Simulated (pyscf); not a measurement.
H₃C–Zn–CH₂–OH (SMILES [CH3][Zn][CH2]O) + H₂ (SMILES [H][H]) -> H₃C–OH (SMILES CO) + H₃C–ZnH (SMILES [CH3][ZnH]), a four-centre exchange (singlet surface; C–Zn, H–H broken, C–H, H–Zn formed). PySCF, gas phase, ωB97X-D3(BJ)/def2-SVP geometries. Energies in kcal/mol from the separated reactants.

Small-basis levels: PySCF, no dispersion term, spherical d functions. 

**Question.** In single points HF/STO-3G puts the saddle at 71.5 kcal/mol and the reaction energy at +3.7 kcal/mol. Should these be trusted to within a few kcal/mol? Compare with ωB97M-D3(BJ)/def2-TZVP.

**Answer.** ωB97M-D3(BJ)/def2-TZVP gives ΔE‡ = 39.1 kcal/mol and ΔE = -13.8 kcal/mol. HF/STO-3G lies 32.4 kcal/mol over it in the barrier and 17.5 kcal/mol over it in the reaction energy, so on this step it does not hold to within 3.0 kcal/mol. ωB97M-D3(BJ)/def2-TZVP has limits of its own. On the product side the descent ends in an adduct with a O–Zn contact (not fully relaxed), 8.3 kcal/mol under the separated species and 60.1 kcal/mol under the saddle at ωB97X-D3(BJ)/def2-TZVP. At the saddle there is also a short H–Zn contact that neither side keeps. One saddle was located; it need not be the lowest between these sides. In the def2 sets elements up to Kr have no core potential.
